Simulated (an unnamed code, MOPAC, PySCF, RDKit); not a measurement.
Noncovalent pair: H2O (SMILES O) (first 3 atoms) with H2O (SMILES O); geometry from B3LYP-D3(BJ)/def2-TZVP, rigid monomers moved along the line of their centres of mass till O1···H5 is 1.74 Å.
(charge 0, multiplicity 1):
```xyz
6

O     -0.092     0.246     0.605
H      0.778     0.273     0.192
H     -0.551    -0.498     0.199
O      0.249    -0.334     3.223
H      0.089    -0.057     2.306
H     -0.147     0.352     3.769
```

Monomers are frozen at their geometry in the pair; levels with a basis set take the counterpoise correction. Rows marked so take none. RDKit's UFF carries no charges.

Frozen-core correlation. Rows in 6-31G* carry no dispersion term and start afresh at each structure (6-31G* with six Cartesian d functions). The state that AM1, PM7 reach isn't checked; PM7 holds dispersion and hydrogen-bond terms.

Run with the unnamed code; MOPAC for AM1, PM7 (differences of heats of formation); PySCF for 6-31G* rows, the dispersion terms; RDKit for the force fields. Values without a source in brackets are computed.

```csv
level,interaction energy (kcal/mol)
UFF,69.50
AM1,0.24
PM7,-6.56
HF/aug-cc-pVDZ,-2.12
BP86/6-31G* (no counterpoise),-6.56
r2SCAN-D4/def2-TZVPPD,-4.76
B3LYP-D3(BJ)/def2-TZVPPD,-4.50
B3LYP-D4/def2-TZVPPD,-4.43
SCS-MP2/aug-cc-pVDZ,(withheld)
```

Q: What belongs in the gaps?

A: 
- SCS-MP2/aug-cc-pVDZ, interaction energy (kcal/mol): -2.68
